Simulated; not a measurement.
Born–Oppenheimer molecular dynamics of H₆OSi (8 atoms, charge 0, multiplicity 1). It starts at the highest image of a converged band. Of that band: Neighbouring images differ by up to 1.4 eV, so the band resolves the path poorly. A vibrational analysis at the climbing image gives one clearly imaginary mode, 1142i cm⁻¹: a first-order saddle point.

Theory: RKS PBE-D4/def2-TZVP.

```
ensemble                      : NVE (velocity Verlet)
time step                     : 0.5 fs
steps asked                   : 200
starting velocities drawn for : 100 K
seed                          : 4683
```

First frame:

```xyz
8
Properties=species:S:1:pos:R:3
Si -0.414 0.380 -0.352
O 1.009 -0.841 0.114
H -0.722 -0.533 -1.520
H -1.778 0.563 0.247
H 0.136 1.627 -0.952
H 0.820 -0.177 1.027
H 0.204 0.761 1.237
H 0.745 -1.779 0.198
```

**Question.** How far do the bonds stretch over the last three quarters of this one trajectory? (Pairs bonded in most of those frames.)

**Answer.** 
```csv
bond,mean (Å),spread (Å),shortest,longest
Si1–H3,1.500,0.007,1.49,1.51
Si1–H4,1.506,0.014,1.48,1.54
Si1–H5,1.501,0.015,1.47,1.53
Si1–H7,1.498,0.036,1.44,1.55
O2–H6,0.976,0.015,0.95,1.00
O2–H8,0.976,0.017,0.95,1.01
```

Mean temperature of the second half: 1729 K. The conserved energy stayed within 0.099 meV per atom of its start (net change -0.013 meV per atom), so the integration is sound. The kinetic energy rose, since the run started high on the potential surface and went downhill. It ends in pieces (H2O + H4Si), so much of that is their flight and rotation, not heat. A run of 0.1 ps of so small a system gives no equilibrium averages. The orbitals stay closed-shell, which can raise the energy where a bond breaks towards radicals; this wasn't checked here.

The run took 3.3 min on 2 threads of Intel(R) Xeon(R) 6975P-C (Granite Rapids), on a shared host, peak memory 0.16 GiB.
